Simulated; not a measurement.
Solid ammonia, treated with r²SCAN (PAW).

Numerical settings: plane-wave cutoff 560 eV, 8×8×8 k mesh, Fermi–Dirac smearing 0.01 eV, scalar-relativistic PAW data made under PBE.

Shape and atoms are relaxed at each volume.

The direct gap at Γ against volume; x = 100 ln(V/7.858 Å³). One gap is withheld.

```csv
V (Å³/atom),x,gap (eV)
7.544,-4.08,?
7.701,-2.02,5.013
7.858,0.00,4.965
8.015,1.98,4.921
8.173,3.93,4.881
```

Question: Fit a straight line to the rows shown, give the volume deformation potential and predict the withheld gap.

Answer: Means of the 4 rows: x̄ = 0.973, ȳ = 4.9450 eV. Σ(x − x̄)(y − ȳ) = -0.4364 and Σ(x − x̄)² = 19.663, so the slope is -0.0222 eV per unit of x, and dE_g/d ln V = -2.2 eV. At x = -4.08: 4.9450 + (-0.0222) × (-4.08 − (0.973)) = 5.057 eV. The run gives 5.064 eV, 0.007 eV above the line, as the curve bends the same way over all rows.

Note: the cell comes from a level without a dispersion term, which matters for the spacing of layers, chains or molecules; the bulk modulus comes from volumes at which shape and atoms were relaxed.

The program is a code for electronic structure.
